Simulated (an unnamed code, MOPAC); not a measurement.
Process, species as SMILES: C1C(N)CC1 → [CH]1CCC1 + [NH2] (NH2) (the C-N bond breaks)

Wanted: bond dissociation energy (enthalpy at 298 K), in kcal/mol. Terms: UHF or UKS for open shells; valence correlation only; no dispersion term unless named; non-relativistic; no spin-orbit coupling; six Cartesian d functions in 6-31G* and its kin unless marked 5d. CBS(X,Y): correlation extrapolated as X^-3; Hartree-Fock from the larger set. [CCSD(T)-MP2]/basis is that difference in the basis named. First-principles rows: single points at B3LYP-D3(BJ) geometries (unnamed code), with unscaled harmonic terms from B3LYP/6-31G* at its own minima. Semi-empirical rows: MOPAC heats of formation at their own minima for 298 K.

| species | coefficient | E at HF/6-31G* (unnamed code), Eh | E at B3LYP/def2-TZVPD (unnamed code), Eh | H(298 K) - E, kcal/mol | heat of formation at MNDO (MOPAC), kcal/mol |
|---|---|---|---|---|---|
| NC1CCC1 | -1 | -211.12011 | -212.64784 | 84.60 | -6.70 |
| [CH]1CCC1 | +1 | -155.46671 | -156.60536 | 63.60 | 19.19 |
| [NH2] (NH2) | +1 | -55.55729 | -55.90632 | 14.28 | 36.39 |

Coupled cluster (unnamed code) is a level with limits of its own, used here on species with T1 under 0.025 (0.045 for open shells) and stable references: RI-MP2/CBS(cc-pVTZ,cc-pVQZ)+[CCSD(T)-MP2]/cc-pVDZ. Value to compare with, RI-MP2/CBS(cc-pVTZ,cc-pVQZ)+[CCSD(T)-MP2]/cc-pVDZ (unnamed code): 89.0 kcal/mol. 1 Eh = 627.5095 kcal/mol.

### Question
Compute it at each level from the table, and compare with RI-MP2/CBS(cc-pVTZ,cc-pVQZ)+[CCSD(T)-MP2]/cc-pVDZ (unnamed code).

### Answer

- HF/6-31G*: the sum of coefficient times E is 0.09611 Eh, or 60.31 kcal/mol; the thermal terms add -6.72. Result: 53.6 kcal/mol. Its difference against RI-MP2/CBS(cc-pVTZ,cc-pVQZ)+[CCSD(T)-MP2]/cc-pVDZ (unnamed code) is -35.4 kcal/mol.
- B3LYP/def2-TZVPD: the sum of coefficient times E is 0.13616 Eh, or 85.44 kcal/mol; the thermal terms add -6.72. Result: 78.7 kcal/mol. Its difference against RI-MP2/CBS(cc-pVTZ,cc-pVQZ)+[CCSD(T)-MP2]/cc-pVDZ (unnamed code) is -10.3 kcal/mol.
- MNDO: the sum of coefficient times heat of formation is 62.28 kcal/mol; it needs no thermal term. Its difference against RI-MP2/CBS(cc-pVTZ,cc-pVQZ)+[CCSD(T)-MP2]/cc-pVDZ (unnamed code) is -26.7 kcal/mol.
